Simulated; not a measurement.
Input file:

```yaml
crystal:
  periodic: [false, false, false]
  atoms:
    - {symbol: P, position_ang: [0.000079, -0.000045, -0.032941]}
    - {symbol: H, position_ang: [1.354052, 0.014506, 0.340675]}
    - {symbol: H, position_ang: [-0.690409, 1.166785, 0.334178]}
    - {symbol: H, position_ang: [-0.666085, -1.179917, 0.337423]}
basis:
  gaussian: {orbitals: cc-pVDZ, point_charges: [{charge: 1.00, position_ang: [4.504, -0.890, -0.404]}]}
total_charge: 1
magnetization: {spin_polarized: false, initial_magnetization: 1}
hamiltonian: {xc: {name: r2SCAN}}
correlation: {method: ccsd, electrons: outside_noble_gas}
scf: {lower_state_search: full}
output: {forces: true}
```

```sh
$ dft run in.yaml --threads 1 --pin off --events-out ev --progress --plain --max-ram 2393MiB
```

Roughly how long does this take on 1 thread of Arm Neoverse V1, shared host, and how much host memory?

4.6 s wall and 0.11 GiB.

```
321 factors; integrals over basis functions are off by at most 1.2e-3 eV
mean field evaluation 1: about -9322.8909 eV, gradient 1.3e1 eV
mean field evaluation 2: about -9322.8872 eV, gradient 1.3e1 eV
mean field evaluation 4: about -9323.5526 eV, gradient 5.3e-1 eV
mean field evaluation 8: about -9323.5537 eV, gradient 1.9e-3 eV
mean field evaluation 16: about -9293.3628 eV, gradient 3.8e1 eV
mean field evaluation 32: about -9323.5537 eV, gradient 1.1e-4 eV
mean field evaluation 64: about -9323.5537 eV, gradient 1.2e-4 eV
mean field -9323.55370712 eV, -342.6342790051 hartree, gradient 1.5e-6 eV, S^2 0.750000; 3 other end points of the search recorded, 0 dependent functions left out
5 core orbitals not correlated: weight in the atoms' cores, before any rotation towards them, 1.000 or more for the frozen orbitals, at most 0.000 for the correlated occupied ones
reference -9307.14270588 eV, -342.0311858332 hartree; 4, 3 occupied and 24, 25 virtual orbitals, 321 factors
second order -2.97236683 eV of doubles, -0.15474096 eV of singles
cycle   1  -3.61335377 eV  change   -4.9e-1 eV  update   4.4e-2
cycle   2  -3.76582508 eV  change   -1.5e-1 eV  update   1.4e-2
cycle   3  -3.77285730 eV  change   -7.0e-3 eV  update   3.5e-3
cycle   4  -3.77344917 eV  change   -5.9e-4 eV  update   1.2e-3
cycle   5  -3.77320682 eV  change    2.4e-4 eV  update   5.4e-4
cycle   6  -3.77330316 eV  change   -9.6e-5 eV  update   1.6e-4
cycle   7  -3.77334326 eV  change   -4.0e-5 eV  update   4.1e-5
cycle   8  -3.77333757 eV  change    5.7e-6 eV  update   1.1e-5
cycle   9  -3.77333799 eV  change   -4.2e-7 eV  update   2.7e-6
the calculation of the forces begins
Total energy: -9310.91604387 eV, -342.1698534468 hartree
Atom 0 at     0.000079    -0.000045    -0.032941 Å, force    -0.476731     0.073960    -0.092474 eV/Å
Atom 1 at     1.354052     0.014506     0.340675 Å, force    -0.095319     0.038334     0.093133 eV/Å
Atom 2 at    -0.690409     1.166785     0.334178 Å, force    -0.033968     0.225956     0.039555 eV/Å
Atom 3 at    -0.666085    -1.179917     0.337423 Å, force    -0.034420    -0.204483     0.041806 eV/Å
Dipole moment:    -0.147506     0.021040     0.079471 e Å
```

Forces (eV/Å):
```
P   -0.477  0.074 -0.092
H   -0.095  0.038  0.093
H   -0.034  0.226  0.040
H   -0.034 -0.204  0.042
```
